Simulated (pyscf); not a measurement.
Structures and frequencies: ωB97X-D3(BJ)/def2-SVP in PySCF.

### Question
For the elementary gas-phase step [H₂C=Si–Cl]• (SMILES C=[Si]Cl) + CH₄ (SMILES C) -> H₂C=SiH–Cl (SMILES C=[SiH]Cl) + CH₃• (SMILES [CH3]) (doublet surface; C–H broken, H–Si formed), what barrier and reaction energy does ωB97M-D3(BJ)/def2-TZVP give, measured from the separated reactants?

### Answer
ΔE‡ = 28.7 kcal/mol, ΔE = +23.4 kcal/mol. Zero-point energy shifts the barrier by -2.5 kcal/mol. It is a hydrogen abstraction, with an imaginary mode of 756i cm⁻¹. H₂C=SiH–Cl lies 13.7 kcal/mol over its isomer H₃C–Si:–Cl [singlet] (electronic energy, ωB97M-D3(BJ)/def2-TZVP). This is the saddle that the search found; another between the same sides may lie lower. The angle at the transferred H is 174°.
